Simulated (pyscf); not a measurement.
This saddle point was located with ωB97X-D3(BJ)/def2-SVP in PySCF.

```xyz
12

Si     0.0861     0.6719    -0.5535
C     -1.7605    -0.8222    -0.0377
F     -0.9986    -1.8606    -0.4076
F     -2.4052    -0.3730    -1.1226
O     -2.3675    -0.8759     1.0440
Si    -1.1072     0.5805     1.6513
H      1.4099     0.3965     0.0630
H      0.0231     0.0048    -1.8787
H     -0.1940     2.1208    -0.7292
H     -2.3083     1.4341     1.8097
H      0.0041     1.6195     1.6676
H     -0.6161    -0.3857     2.6622
```

Surface: singlet, charge 0. Lowest wavenumbers (cm⁻¹): 560i, 81, 164, 197, 233.

Problem. Which two sides does it connect, and which bonds change?

Solution. F–C(F)(SiH₃)–O–SiH₃ ⇌ H₃Si–SiH₃ + O=C(F)–F, an elimination read from left to right: C–Si, O–Si broken and Si–Si formed. At ωB97M-D3(BJ)/def2-TZVP it lies +308.2 kJ/mol from the left side (each side as separated species at their lowest minima found). At the saddle there is also a short C–Si contact that neither side keeps. F–C(F)(SiH₃)–O–SiH₃ lies 331.8 kJ/mol over its isomer F–CH₂–SiH₂–O–SiH₂–F (electronic energy, ωB97M-D3(BJ)). This is the saddle that the search found; another between the same sides may lie lower.
